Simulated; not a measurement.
**AlSF (singlet): trial inputs and their diagnosis**

2 inputs are run for AlSF (singlet) as typed; the log has to tell whether the result can be used and what must change.

The runs use an electronic-structure code, Gaussian basis; the settings change from run to run.

23 further runs of the same task are left out: 6 for a known fault of the program, 9 that didn't finish, 8 set aside as unsound or not needed.

**1. The geometry**

The geometry is a PBE0/def2-TZVP stationary point (not a proven minimum).

3 atoms, charge 0, spin multiplicity 1.

Atoms are counted from 1 here; the program's logs count them from 0.

Bond lengths: F1–Al2 1.631 Å, Al2–S3 1.996 Å. Angles: F1–Al2–S3 180.0°.

**2. Try 1**

The input, in.yaml:

```yaml
crystal:
  periodic: [false, false, false]
  atoms:
    - {symbol: F, position_ang: [0.000000, 0.000000, -1.752567]}
    - {symbol: Al, position_ang: [0.000000, 0.000000, -0.121767]}
    - {symbol: S, position_ang: [0.000000, 0.000000, 1.874333]}
basis:
  gaussian: {orbitals: cc-pVDZ}
hamiltonian: {xc: pbe}
correlation: {active_space: {window: {electrons: 2, orbitals: 2}}}
scf: {lower_state_search: off}
```

The run is started by

```bash
$ dft run in.yaml --threads 1 --pin off --events-out ev --progress --plain --max-ram 2393MiB
```

What it wrote:

```text
Error: invalid value for `correlation.active_space`: it starts from restricted Hartree–Fock orbitals; set hamiltonian.xc: hf without magnetization.spin_polarized
```

Run time: 0.03 s. Hardware: 1 thread of Arm Neoverse V1, shared host.

What is wrong: The run was refused. An active space is asked on a functional's orbitals. To mend it, start from Hartree-Fock.

**3. Try 2**

The input, in.yaml:

```yaml
crystal:
  periodic: [false, false, false]
  atoms:
    - {symbol: F, position_ang: [0.000000, 0.000000, -1.752567]}
    - {symbol: Al, position_ang: [0.000000, 0.000000, -0.121767]}
    - {symbol: S, position_ang: [0.000000, 0.000000, 1.874333]}
basis:
  gaussian: {orbitals: 6-31G}
correlation: {method: fic_mrcisd_q, electrons: outside_noble_gas, active_space: {window: {electrons: 2, orbitals: 2}}}
magnetization: {spin_polarized: true, initial_magnetization: 0}
```

The command is unchanged.

What it wrote:

```text
Error: invalid value for `correlation.active_space`: it starts from restricted Hartree–Fock orbitals; set hamiltonian.xc: hf without magnetization.spin_polarized
```

Wall time 0.03 s (1 thread of Arm Neoverse V1, shared host).

**Diagnosis.** The run was refused. An active space is asked on unrestricted orbitals. To mend it, drop spin_polarized: true.

**4. How the runs ended**

```tsv
try	level	ended	cause	time
1	CASSCF(2,2)/cc-pVDZ	refused	an active space is asked on a functional's orbitals	0.03 s
2	MRCISD+Q(2,2)/6-31G	refused	an active space is asked on unrestricted orbitals	0.03 s
```

2 refused.
